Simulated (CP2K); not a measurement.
# PBE/DZVP-MOLOPT-SR-GTH (core potential) run of C2H2F4 (norflurane)

What is the vertical singlet–triplet gap of C2H2F4 (norflurane) at PBE/DZVP-MOLOPT-SR-GTH (core potential)? 

Program for the calculation: CP2K 2026.2.

1 further run of the same task is left out (set aside as unsound or not needed).

## Step 1: Starting point

C2H2F4 has 8 atoms, charge 0, and is taken as a singlet. As SMILES, `FCC(F)(F)F`. The shape is that of a PBE0-D4/def2-TZVP optimisation.

Bond lengths: F1–C2 1.364 Å, C2–C3 1.514 Å, C3–F4 1.332 Å, C3–F5 1.339 Å, C3–F6 1.332 Å, C2–H7 1.092 Å, C2–H8 1.092 Å. Some angles: F1–C2–C3 109.8°, C2–C3–F4 111.9°, C2–C3–F5 108.9°, C2–C3–F6 111.9°, F4–C3–F5 108.1°, F4–C3–F6 107.9°, F5–C3–F6 108.1°, F1–C2–H7 109.7°, F1–C2–H8 109.7°, C3–C2–H7 108.6°.

## Step 2: A single-point energy at PBE/DZVP-MOLOPT-SR-GTH (core potential)

The input, calc.inp:

```
&FORCE_EVAL
  METHOD QUICKSTEP
  &DFT
    BASIS_SET_FILE_NAME BASIS_MOLOPT
    POTENTIAL_FILE_NAME GTH_POTENTIALS
    &QS
      METHOD GPW
      EPS_DEFAULT 1.0E-10
    &END QS
    &MGRID
      CUTOFF 400
      REL_CUTOFF 50
      NGRIDS 4
    &END MGRID
    &POISSON
      PERIODIC NONE
      POISSON_SOLVER MULTIPOLE
    &END POISSON
    &SCF
      SCF_GUESS ATOMIC
      EPS_SCF 1.0E-06
      MAX_SCF 150
      ADDED_MOS 5
      &DIAGONALIZATION
        ALGORITHM STANDARD
      &END DIAGONALIZATION
      &MIXING
        METHOD BROYDEN_MIXING
        ALPHA 0.2
        NBUFFER 4
      &END MIXING
    &END SCF
    &XC
      &XC_FUNCTIONAL PBE
      &END XC_FUNCTIONAL
    &END XC
    &PRINT
      &MOMENTS
        PERIODIC F
        REFERENCE COM
        MAX_MOMENT 1
      &END MOMENTS
      &MO ON
        ENERGIES T
        OCCUPATION_NUMBERS T
        NDIGITS 6
        &EACH
          QS_SCF 0
        &END EACH
        ADD_LAST NUMERIC
      &END MO
      &HIRSHFELD OFF
      &END HIRSHFELD
    &END PRINT
  &END DFT
  &SUBSYS
    &CELL
      ABC 9.6 9.9 9
      PERIODIC NONE
    &END CELL
    &COORD
      F     -0.224600    -1.506500     0.915200
      C     -0.211200    -0.737800    -0.211700
      C      0.211200     0.674300     0.135500
      F      1.434400     0.711300     0.662400
      F      0.217100     1.411800    -0.982100
      F     -0.624600     1.243600     1.002900
      H      0.502000    -1.148600    -0.930100
      H     -1.212300    -0.705100    -0.647900
    &END COORD
    &TOPOLOGY
      &CENTER_COORDINATES
      &END CENTER_COORDINATES
    &END TOPOLOGY
    &KIND F
      BASIS_SET DZVP-MOLOPT-SR-GTH-q7
      POTENTIAL GTH-PBE-q7
    &END KIND
    &KIND C
      BASIS_SET DZVP-MOLOPT-SR-GTH-q4
      POTENTIAL GTH-PBE-q4
    &END KIND
    &KIND H
      BASIS_SET DZVP-MOLOPT-SR-GTH-q1
      POTENTIAL GTH-PBE-q1
    &END KIND
  &END SUBSYS
&END FORCE_EVAL

&GLOBAL
  PROJECT_NAME calc
  RUN_TYPE ENERGY
  PRINT_LEVEL MEDIUM
&END GLOBAL
```

Started as:

```bash
$ OMP_NUM_THREADS=1 cp2k.psmp calc.inp > calc.out
```

Standard output:

```text
CP2K| version string:                                       CP2K version 2026.2
[...]
 GLOBAL| Method name                                                        CP2K
[...]
 GLOBAL| Run type                                                         ENERGY
[...]
 DFT| Spin restricted Kohn-Sham (RKS) calculation                            RKS
 DFT| Multiplicity                                                             1
[...]
 DFT| Charge                                                                   0
[...]
 FUNCTIONAL| PBE:
 QS| Method:                                                                 GPW
[...]
 QS| Density cutoff [a.u.]:                                                200.0
[...]
 QS| Relative density cutoff [a.u.]:                                        25.0
[...]
                             - Atoms:                                          8
[...]
                             - Spherical basis functions:                     88
[...]
 Number of electrons:                                                         38
[...]
     1 NoMix/Diag. 0.20E+00    0.9     1.02403586      -109.4020718703 -1.09E+02
[...]
    26 Broy./Diag. 0.20E+00    1.0     0.00000047      -109.5443651437  1.81E-05
  *** SCF run converged in    26 steps ***
[...]
  Overlap energy of the core charge distribution:               0.00000061005357
  Self energy of the core charge distribution:               -286.74069466072058
  Core Hamiltonian energy:                                     82.04373944622418
  Hartree energy:                                             118.04609356403000
  Exchange-correlation energy:                                -22.89350410330227
  Total energy:                                              -109.54436514371508
[...]
                     Mulliken Population Analysis
 #  Atom  Element  Kind  Atomic population                           Net charge
       1     F        1          7.151079                             -0.151079
       2     C        2          4.014634                             -0.014634
       3     C        2          3.718179                              0.281821
       4     F        1          7.102468                             -0.102468
       5     F        1          7.112704                             -0.112704
       6     F        1          7.102321                             -0.102321
       7     H        3          0.899341                              0.100659
       8     H        3          0.899274                              0.100726
 # Total charge                             38.000000                  0.000000
[...]
  Dipole moment [Debye]
    X= -0.4685714E+00 Y= -0.7799659E+00 Z= -0.1616158E+01  Total=      1.8546897
 ENERGY| Total FORCE_EVAL ( QS ) energy [hartree]           -109.544365143715083
[...]
```

Wall time 26 s (1 thread of Arm Neoverse V2, shared host); peak memory 1.1 GiB.

## Step 3: The triplet at the same level

The input, run.inp:

```
&FORCE_EVAL
  METHOD Quickstep
  &DFT
    BASIS_SET_FILE_NAME BASIS_MOLOPT
    POTENTIAL_FILE_NAME GTH_POTENTIALS
    CHARGE 0
    MULTIPLICITY 3
    LSD T
    &QS
      METHOD GPW
      EPS_DEFAULT 1.0E-10
    &END QS
    &MGRID
      CUTOFF 400
      REL_CUTOFF 50
      NGRIDS 4
    &END MGRID
    &POISSON
      PERIODIC NONE
      POISSON_SOLVER MULTIPOLE
    &END POISSON
    &SCF
      SCF_GUESS ATOMIC
      EPS_SCF 1.0E-06
      MAX_SCF 50
      &OT ON
        MINIMIZER DIIS
        PRECONDITIONER FULL_ALL
      &END OT
      &OUTER_SCF
        EPS_SCF 1.0E-06
        MAX_SCF 8
      &END OUTER_SCF
    &END SCF
    &XC
      &XC_FUNCTIONAL PBE
      &END XC_FUNCTIONAL
    &END XC
    &PRINT
      &MOMENTS
        PERIODIC F
        REFERENCE COM
        MAX_MOMENT 1
      &END MOMENTS
      &MO_CUBES
        NLUMO 3
        NHOMO -1
        WRITE_CUBE F
      &END MO_CUBES
      &HIRSHFELD OFF
      &END HIRSHFELD
    &END PRINT
  &END DFT
  &SUBSYS
    &CELL
      ABC [angstrom] 9.6 9.9 9
      PERIODIC NONE
    &END CELL
    &COORD
      UNIT bohr
      F     -0.4244325    -2.8468724     1.7294773
      C     -0.3991102    -1.3942399    -0.4000550
      C      0.3991102     1.2742423     0.2560579
      F      2.7106232     1.3441622     1.2517546
      F      0.4102595     2.6679153    -1.8559000
      F     -1.1803229     2.3500634     1.8952063
      H      0.9486425    -2.1705394    -1.7576343
      H     -2.2909150    -1.3324459    -1.2243536
    &END COORD
    &TOPOLOGY
      &CENTER_COORDINATES
      &END CENTER_COORDINATES
    &END TOPOLOGY
    &KIND F
      BASIS_SET DZVP-MOLOPT-SR-GTH-q7
      POTENTIAL GTH-PBE-q7
    &END KIND
    &KIND C
      BASIS_SET DZVP-MOLOPT-SR-GTH-q4
      POTENTIAL GTH-PBE-q4
    &END KIND
    &KIND H
      BASIS_SET DZVP-MOLOPT-SR-GTH-q1
      POTENTIAL GTH-PBE-q1
    &END KIND
  &END SUBSYS
&END FORCE_EVAL

&GLOBAL
  PROJECT_NAME run
  RUN_TYPE ENERGY
  PRINT_LEVEL MEDIUM
&END GLOBAL
```

Started as:

```bash
$ OMP_NUM_THREADS=1 cp2k.psmp -i run.inp -o run.out
```

Standard output:

```text
CP2K| version string:                                       CP2K version 2026.2
[...]
 GLOBAL| Method name                                                        CP2K
[...]
 GLOBAL| Run type                                                         ENERGY
[...]
 DFT| Spin unrestricted (spin-polarized) Kohn-Sham calculation               UKS
 DFT| Multiplicity                                                             3
[...]
 DFT| Charge                                                                   0
[...]
 FUNCTIONAL| PBE:
 QS| Method:                                                                 GPW
[...]
 QS| Density cutoff [a.u.]:                                                200.0
[...]
 QS| Relative density cutoff [a.u.]:                                        25.0
[...]
                             - Atoms:                                          8
[...]
                             - Spherical basis functions:                     88
[...]
 Number of electrons:                                                         20
[...]
     1 OT DIIS     0.15E+00    1.4     0.08685630      -105.8984211147 -1.06E+02
[...]
    20 OT DIIS     0.15E+00    1.6     0.00000072      -109.2183547060 -2.64E-09
  *** SCF run converged in    20 steps ***
[...]
  Overlap energy of the core charge distribution:               0.00000061005342
  Self energy of the core charge distribution:               -286.74069466072058
  Core Hamiltonian energy:                                     82.28995457951109
  Hartree energy:                                             118.08500420954954
  Exchange-correlation energy:                                -22.85261944440408
  Total energy:                                              -109.21835470601063
[...]
                     Mulliken Population Analysis
 #  Atom  Element  Kind  Atomic population (alpha,beta) Net charge  Spin moment
       1     F        1         3.680421     3.269489     0.050091     0.410932
       2     C        2         2.446812     1.750922    -0.197734     0.695890
       3     C        2         2.161220     1.711782     0.126998     0.449438
       4     F        1         3.577976     3.486793    -0.064769     0.091182
       5     F        1         3.575246     3.447159    -0.022405     0.128087
       6     F        1         3.577943     3.486523    -0.064465     0.091420
       7     H        3         0.490264     0.423621     0.086115     0.066643
       8     H        3         0.490119     0.423711     0.086170     0.066407
 # Total charge and spin       20.000000    18.000000    -0.000000     2.000000
[...]
  Dipole moment [Debye]
    X= -0.3033705E+00 Y= -0.6660321E+00 Z= -0.7849412E+00  Total=      1.0732032
[...]
 HOMO - LUMO gap [eV] :    0.444030
 ENERGY| Total FORCE_EVAL ( QS ) energy [hartree]           -109.218354706010629
[...]
```

It took 1.9 min on 1 thread of Arm Neoverse V2, shared host; peak memory 0.92 GiB.

## Step 4: What came out

At PBE/DZVP-MOLOPT-SR-GTH (core potential):

| quantity | value |
| --- | --- |
| singlet: total energy | -109.54437 Eh |
| singlet: dipole moment | 1.85 D |
| singlet: HOMO energy | -8.66 eV |
| singlet: LUMO energy | 0.60 eV |
| singlet: HOMO–LUMO gap | 9.26 eV |
| triplet: total energy | -109.21835 Eh |
| triplet: dipole moment | 1.07 D |
| triplet: HOMO energy (highest over α and β) | 0.06 eV |
| triplet: ⟨S²⟩ | 2.002 |
| vertical energy of the triplet above the singlet | 8.871 eV |

**Reading.** At this shape the triplet lies 8.87 eV (856 kJ/mol) above the singlet.
